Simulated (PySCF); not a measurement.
**Complexes of fluoroform**

Gas-phase complexes of fluoroform, each in one structure from a short search with a few starts, optimised by PBE0-D3(BJ)/def2-SVPD; other ways of binding may lie lower. Energies in kcal/mol, CCSD(T) at its estimated basis limit, counterpoise-corrected (PySCF): interaction is complex less parts frozen as they stand in it. Contacts are written partner···fluoroform; electrostatic, Pauli and orbital are terms of the uncorrected MP2 energy, whose rest is dispersion or correlation. The CCSD(T) estimate is Hartree-Fock/aug-cc-pVQZ, plus the MP2 correlation part extrapolated as X⁻³ from aug-cc-pVTZ and aug-cc-pVQZ, plus CCSD(T) less MP2 in aug-cc-pVDZ; noble-gas cores are frozen. It isn't the exact limit.

Frequency runs check all these structures; an imaginary mode is left, so that the point isn't a minimum, in the complex with water (19i cm⁻¹).

Q: Order these partners of fluoroform by interaction energy, strongest first: chloride, carbon monoxide, cyanide, water, hydrogen sulfide.

A: chloride (-16.5), cyanide (-15.6), water (-3.5), hydrogen sulfide (-2.2), carbon monoxide (-1.3).
```tsv
partner	contact	distance (Å)	interaction	electrostatic	Pauli	orbital
chloride	Cl···H	2.19	-16.5	-22.6	16.8	-8.5
cyanide	C···H	2.03	-15.6	-24.6	20.8	-9.6
water	O···H	2.16	-3.5	-5.7	4.3	-1.3
hydrogen sulfide	S···H	2.89	-2.2	-3.4	3.6	-0.8
carbon monoxide	C···H	2.87	-1.3	-1.5	1.7	-0.3
```

Run times: 10 timed runs behind this (inputs of 6 to 8 atoms) needed 2.8 to 27 min of wall time each (median 9.6 min), on one thread of various AMD EPYC and Arm Neoverse processors. The hosts were shared with other jobs.
